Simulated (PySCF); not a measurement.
2-methoxyethanol, C3H8O2.
Numbering: `[CH3:1][O:2][CH2:3][CH2:4][OH:5]`

The computed photoelectron lines, unassigned: C 1s: 292.18 (area 1), 292.23 (area 1), 292.46 (area 1) eV; O 1s: 538.53 (area 1), 538.75 (area 1) eV.

Theory: delta-SCF UKS SCAN, pcX-2 on the ionised atom, pcseg-1 elsewhere, spin-free X2C (PySCF 2.14.0). One conformer (not necessarily the lowest) at the PBE0-D3(BJ)/def2-SVP geometry, without solvent, vibrations or thermal averaging.

(1) Order the oxygen atoms by O 1s binding energy.

Answers

(1) 538.53 eV: O5 (alcohol oxygen); 538.75 eV: O2 (ether oxygen). The 2 O 1s values lie within 0.22 eV of each other; Gaussian lines of 0.5 eV full width would blend them into one maximum.

Bonded neighbours of each site: C1: O and 3 H; O2: 2 C; C3: O, C and 2 H; C4: O, C and 2 H; O5: C and H.

Q: Express the binding energy of O 1s of O5 in atomic units and per mole.

A: 538.53 eV = 19.7906 Eh = 51960 kJ/mol.

Conformer computed: `[CH3:1][O:2][CH2:3][CH2:4][OH:5]`: C1–O2–C3–C4 -174°, O2–C3–C4–O5 58°, H–O5–C4–C3 -47°.

The PySCF run behind this (13 atoms in its input) took 32 s on one thread (processor not recorded).
